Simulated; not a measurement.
Results of LDA (plane waves, PAW) for spinel ZnGa₂O₄.

Numerical settings: plane-wave cutoff 520 eV, 8×8×8 k mesh, Fermi–Dirac smearing 0.01 eV, scalar-relativistic PAW data made under PBE.

Cell (measured lattice):

```cif
data_Ga16O32Zn8
_chemical_formula_sum 'Zn8 Ga16 O32'
_space_group_name_H-M_alt 'Fd-3m :1'
_space_group_IT_number 227
_space_group_name_Hall 'F 4d 2 3 -1d'
_cell_length_a 8.33580
_cell_length_b 8.33580
_cell_length_c 8.33580
_cell_angle_alpha 90.000
_cell_angle_beta 90.000
_cell_angle_gamma 90.000
loop_
_atom_site_label
_atom_site_type_symbol
_atom_site_symmetry_multiplicity
_atom_site_Wyckoff_symbol
_atom_site_fract_x
_atom_site_fract_y
_atom_site_fract_z
_atom_site_occupancy
Zn1 Zn 8 b 0.50000 0.50000 0.50000 1
Ga1 Ga 16 c 0.12500 0.12500 0.12500 1
O1 O 32 e 0.36370 0.36370 0.36370 1
```
(The calculation used a cell of 14 atoms; values per cell refer to that cell.)

Question: Estimate the band gap and smallest direct gap on the k points sampled that the calculation returns.

Answer: 
- band gap: 2.53 eV (indirect)
- smallest direct gap on the k points sampled: 2.73 eV

Note: cell and atoms aren't relaxed at this level (largest force component 0.05 eV/Å, pressure -6.3 GPa).

Spin–orbit coupling is not included.

The computed numbers hold no vibrational or temperature effects.

The result took roughly 70 core-seconds.
